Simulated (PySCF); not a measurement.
C₄H₈F₂.
InChI=1S/C4H8F2/c1-3(5)4(2)6/h3-4H,1-2H3/t3-,4-/m1/s1

Torsions of this conformer, `[CH3:1][C@@H:2]([F:3])[C@@H:4]([CH3:5])[F:6]`: C1–C2–C4–C5 -169°.

The closed-shell ground state was solved at several levels (PySCF, density fitting, gas phase, non-relativistic). Isolated species at its PBE0-D3(BJ)/def2-SVP geometry (one conformer only).

```tsv
level	basis functions	total energy (Eh)	HOMO (eV)	LUMO (eV)	gap (eV)	dipole (D)
PBE0/pcSseg-1	142	-356.5133	-9.05	1.20	10.25	2.46
CAM-B3LYP/def2-SVPD	190	-356.5513	-10.68	1.16	11.84	2.60
KT3/pcSseg-2	328	-361.9633	-7.63	-0.44	7.19	2.30
```

Task: What might B3LYP/pcJ-1 (242 basis functions) give for the same quantities?

Result: Total energy -356.9466 Eh, HOMO -8.83 eV, LUMO 0.90 eV, gap 9.73 eV, dipole 2.43 D.

Task: Over all these levels, which gives the widest orbital gap and which the narrowest?

Result: CAM-B3LYP/def2-SVPD (range-separated hybrid) has the widest, 11.84 eV, and KT3/pcSseg-2 (GGA) the narrowest, 7.19 eV. Functional and basis both differ between the two, so the spread mixes both effects.

Task: How far do the dipole and the HOMO energy spread over the levels?

Result: The dipole runs from 2.30 to 2.60 D (mean 2.45 D) and the HOMO from -10.68 to -7.63 eV.

Wall-clock times with 14 atoms in the input: PBE0/pcSseg-1 NMR shielding, 11 s; B3LYP/pcJ-1 indirect spin-spin coupling, 39 s; KT3/pcSseg-2 NMR shielding, 63 s; TDDFT CAM-B3LYP/def2-SVPD, 1.8 min. They ran on one thread of Arm Neoverse V1. Each time covers all that its run computed. The hosts were shared with other jobs, which can slow a run.
